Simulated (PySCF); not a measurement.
Method used: PySCF, delta-SCF UKS SCAN, pcX-2 on the ionised atom, pcseg-1 elsewhere, spin-free X2C. Geometries: GFN2-xTB; isolated species, one conformer each. Values against the vacuum level.

Task: Order these sites by rising C 1s binding energy.
A. C1 in `[cH:1]1[cH:2][cH:3][o:4][cH:5]1`
B. C3 in `[CH3:1]/[N:2]=[C:3](/[CH3:4])[CH2:5][F:6]`
C. C5 in `[CH3:1][C@@H:2]1[NH:3][C@H:4]1[CH2:5][F:6]`
D. C3 in `[CH:1]#[C:2][C:3]([CH3:4])=[O:5]`

Result: A (290.50 eV), B (291.78 eV), C (292.92 eV), D (294.18 eV).

The highest is bonded to O (double bond) and 2 C, the lowest to 2 C (aromatic in the SMILES) and H; the range is 3.68 eV.

Task: Rank by computed N 1s binding energy, lowest first.
A. Nitrogen in `C(/CF)(=N/C)C`
B. Nitrogen in `S=C=NC`
C. Nitrogen in `C[C@@H]1N[C@H]1CF`

Result: A (404.24 eV), C (405.07 eV), B (405.57 eV).

The highest is bonded to C (double bond) and C, the lowest to C (double bond) and C; the range is 1.33 eV.

Run times: 5 timed runs behind this (inputs of 7 to 14 atoms) needed 12 s to 1.8 min of wall time each (median 20 s), on one thread of Intel Xeon at 2.5 GHz (where recorded). Some hosts were shared with other jobs, which can slow a run.
